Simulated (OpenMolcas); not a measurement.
# quartet MgH at 3 levels

Wanted: a comparison of 3 runs (UHF/pcseg-0, UM06-2X/pcseg-0, ROMP2/pcseg-0) of quartet MgH. 

Program for the calculation: OpenMolcas 26.06.

**1. The structure to begin with**

MgH has 2 atoms, charge 0, and is taken as a quartet. SMILES of the parent species: `[MgH]`. Geometry: a GFN2-xTB relaxation, a rough one for these elements and not checked as a minimum. That shape belongs to the parent species and isn't relaxed for this state.

Bond lengths: Mg1–H2 1.845 Å.

**2. A single-point energy at UHF/pcseg-0 (run 1)**

job.inp reads:

```
* HMg Hartree-Fock
>>> EXPORT MOLCAS_PRINT=2
&GATEWAY
BasLib = $CurrDir
Coord
2
angstrom
Mg      -0.786090       0.258090      -0.408270
H        0.786090      -0.258090       0.408270
Basis = pcseg-0
Group = NoSym
&SEWARD
&SCF
UHF
Spin = 4
Thresholds = 1e-10 1e-07 1e-07 1e-05
PrOrbitals = 1 1
```

The basis set pcseg-0 is read from a file made from the Basis Set Exchange's data (not shown).

Launch:

```sh
$ export MOLCAS_MEM=1860
$ pymolcas job.inp > job.log
```

Standard output:

```text
--- Start Module: gateway ---
[...]
--- Stop Module: gateway /rc=_RC_ALL_IS_WELL_ ---
--- Start Module: seward ---
[...]
      Basis functions           12
--- Stop Module: seward /rc=_RC_ALL_IS_WELL_ ---
--- Start Module: scf ---
[...]
       Convergence after  18 Iterations
[...]
::    Total SCF energy                               -199.6612154451
[...]
      Total spin, S                                     1.5000094532
[...]
      Total electronic charge=   13.000000
      Total            charge=   -0.000000
[...]
      Dipole Moment (debye):
      Origin of the operator (angstrom)=   -0.7227    0.2373   -0.3753
                   X=  1.5926E+00               Y= -5.2289E-01               Z=  8.2715E-01           Total=  1.8692E+00
      Quadrupole Moment (debye*angstrom):
[...]
--- Stop Module: scf /rc=_RC_ALL_IS_WELL_ ---
[...]
```

Wall time 1.8 s (1 thread of Arm Neoverse V1, shared host); peak memory 0.37 GiB.

**3. A single-point energy at UM06-2X/pcseg-0 (run 2)**

job.input reads:

```
&GATEWAY
  BasLib
  $CurrDir
  Coord
  2
  angstrom
  Mg      -0.786090       0.258090      -0.408270
  H        0.786090      -0.258090       0.408270
  Basis
  pcseg-0
  Group
  NoSym

&SEWARD
  GridInput
  Grid=UltraFine
  End of Grid

&SCF
  UHF
  Spin
  4
  KSDFT
  M062X
  Thresholds
  1e-10 1e-07 1e-07 1e-05
  PrOrbitals
  1 1
```

The basis set pcseg-0 is read from a file made from the Basis Set Exchange's data (not shown).

Launch:

```sh
$ export MOLCAS_MEM=1860
$ pymolcas job.input > job.log
```

Standard output:

```text
--- Start Module: gateway ---
[...]
--- Stop Module: gateway /rc=_RC_ALL_IS_WELL_ ---
--- Start Module: seward ---
[...]
      Basis functions           12
--- Stop Module: seward /rc=_RC_ALL_IS_WELL_ ---
--- Start Module: scf ---
[...]
       Convergence after  34 Iterations
[...]
::    Total KS-DFT energy                            -200.0932926549
[...]
      Total spin, S                                     1.5000029949
[...]
      Total electronic charge=   13.000000
      Total            charge=   -0.000000
[...]
      Dipole Moment (debye):
      Origin of the operator (angstrom)=   -0.7227    0.2373   -0.3753
                   X=  1.6857E+00               Y= -5.5344E-01               Z=  8.7548E-01           Total=  1.9784E+00
      Quadrupole Moment (debye*angstrom):
[...]
--- Stop Module: scf /rc=_RC_ALL_IS_WELL_ ---
[...]
```

Wall time 8.4 s (1 thread of Arm Neoverse V1, shared host); peak memory 0.37 GiB.

**4. The energy at ROMP2/pcseg-0 (run 3)**

job.input reads:

```
&GATEWAY
  BasLib=$CurrDir
  Coord
  2
  angstrom
  Mg      -0.786090       0.258090      -0.408270
  H        0.786090      -0.258090       0.408270
  Basis=pcseg-0
  Group=NoSym

&SEWARD

&SCF
  UHF
  Spin=4
  Thresholds=1e-10 1e-07 1e-07 1e-05
  PrOrbitals=1 1

&RASSCF
  FileOrb=$Project.UnaOrb
  Spin=4
  Nactel=3 0 0
  Inactive=5
  Ras2=3
  OutOrbitals=Canonical
  OrbListing=Nothing

&CASPT2
  IPEA=0.0
  Frozen=1
```

The basis set pcseg-0 is read from a file made from the Basis Set Exchange's data (not shown).

Launch:

```sh
$ export MOLCAS_MEM=1860
$ pymolcas job.input > job.log
```

Standard output:

```text
--- Start Module: gateway ---
[...]
--- Stop Module: gateway /rc=_RC_ALL_IS_WELL_ ---
[...]
      Basis functions           12
[...]
       Convergence after  18 Iterations
[...]
::    Total SCF energy                               -199.6612154451
[...]
      Total spin, S                                     1.5000094532
[...]
--- Start Module: rasscf ---
[...]
      Number of active orbitals                  3
[...]
      Spin quantum number                      1.5
[...]
      Active orbitals                            3
[...]
      Number of CSFs                             1
[...]
      Number of root(s) required                 1
[...]
      Convergence after  4 iterations
[...]
      printout of CI-coefficients larger than  0.05 for root  1
      energy=    -199.661176
      conf/sym  111     Coeff  Weight
             1  uuu   1.00000 1.00000
      Natural orbitals and occupation numbers for root  1
      sym 1:   1.000000   1.000000   1.000000
      ************************************************************************************************************************
      *                                                    Final results                                                     *
[...]
::    RASSCF root number  1 Total energy:   -199.66117645
[...]
      Total electronic charge=   13.000000
      Total            charge=   -0.000000
[...]
      Dipole Moment (debye):
      Origin of the operator (angstrom)=   -0.7227    0.2373   -0.3753
                   X=  1.5931E+00               Y= -5.2305E-01               Z=  8.2740E-01           Total=  1.8698E+00
      Quadrupole Moment (debye*angstrom):
[...]
--- Stop Module: rasscf /rc=_RC_ALL_IS_WELL_ ---
--- Start Module: caspt2 ---
[...]
 ###    WARNING: User changed nr of frozen orbitals.                         ###
 ###############################################################################
[...]
      E2 (Variational):          -0.0028013892
      Total energy:            -199.6639778365
[...]
      Reference weight:           0.99930
[...]
::    CASPT2 Root  1     Total energy:   -199.66397784
[...]
--- Stop Module: caspt2 /rc=_RC_ALL_IS_WELL_ ---
[...]
```

It took 2.4 s on 1 thread of Arm Neoverse V1, shared host; peak memory 0.37 GiB.

**5. The series**

```tsv
run	level	integration grid	frozen core orbitals	energy (Eh)	dipole moment (D)	HOMO energy (eV)	LUMO energy (eV)	wall time
1	UHF/pcseg-0	–	–	-199.661215	1.87	-3.02	-0.73	1.8 s
2	UM06-2X/pcseg-0	UltraFine	–	-200.093293	1.98	-1.11	2.37	8.4 s
3	ROMP2/pcseg-0	–	1	-199.663978	–	–	–	2.4 s
```

**6. Summary of results**

| quantity | value |
| --- | --- |
| run 3: total energy | -199.66398 Eh |

All runs together took 13 s, the longest 8.4 s.
